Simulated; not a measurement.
Counterpoise correction, worked out

The pair of CO2 (SMILES O=C=O, atoms 1–3) and OCS (SMILES O=C=S, atoms 4–6), both closed shells, in one local arrangement (a lower one may exist), relaxed at PBE0-D4/def2-TZVP:

O1  (0.026, -1.149, -2.360)
C2  (0.099, -0.100, -1.879)
O3  (0.172, 0.953, -1.404)
O4  (-0.152, -0.937, 1.118)
C5  (-0.104, -0.009, 1.802)
S6  (-0.040, 1.242, 2.724)
(Å)

Basis: def2-TZVPPD; cores frozen in the correlated methods.

CCSD(T) total energies in eV:

| system | geometry | basis functions | energy |
| --- | --- | --- | --- |
| pair | pair | all | -19027.86155 |
| CO2 | as in the pair | all (partner as ghosts) | -5124.92272 |
| OCS | as in the pair | all (partner as ghosts) | -13902.88798 |
| CO2 | as in the pair | its own | -5124.91547 |
| OCS | as in the pair | its own | -13902.87916 |
| CO2 | free (PBE0-D4 minimum) | its own | -5124.91562 |
| OCS | free (PBE0-D4 minimum) | its own | -13902.87929 |

Q: Work out the interaction energy with and without the counterpoise correction, the superposition error, and the binding energy from the relaxed fragments.

A: Without correction: -19027.86155 − (-5124.91547) − (-13902.87916) = -0.06692 eV.
With correction (each fragment in the whole basis): -19027.86155 − (-5124.92272) − (-13902.88798) = -0.05085 eV = -1.17 kcal/mol.
The superposition error is the difference, 0.01607 eV, 24 % of the uncorrected value: each fragment borrows its partner's functions.
Deformation from the free shapes: 0.00015 eV for CO2 and 0.00013 eV for OCS.
Binding energy from relaxed fragments: -0.05085 + 0.00015 + 0.00013 = -0.05057 eV = -1.17 kcal/mol (electronic, without zero-point energy; negative means bound). For comparison, the corrected interaction energy by CCSD(T) at an estimated basis limit (MP2 extrapolated from triple and quadruple zeta, plus CCSD(T) − MP2 in triple zeta) is -0.058 eV; triple zeta with the correction binds less.

No T1 diagnostic of these runs exceeds 0.021.

For scale, one of the runs: CCSD(T)/def2-TZVPPD, 245 basis functions, launched by `dft run in.yaml --threads 4 --pin off --events-out ev --progress --plain --max-ram 9574MiB`. Time: 2.2 min of wall clock on 4 CPU threads of an Intel Xeon Platinum 8259CL; the host was shared. Peak host memory: 5.2 GiB.
